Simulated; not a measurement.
## Volume per atom (Å³) in related cells

A. CaF2 (fluorite, Fm-3m)
B. SrF2 (fluorite, Fm-3m)

Computed with an electronic-structure code (plane waves, PAW), the program's default PAW set. Each column's cells are at rest at that level. Cells are local rest points, mostly with their start's symmetry.

```tsv
system	PBE
A	13.95
B	16.74
```

With PBE the value of B exceeds that of A by 2.79 Å³.

The program is a code for electronic structure.
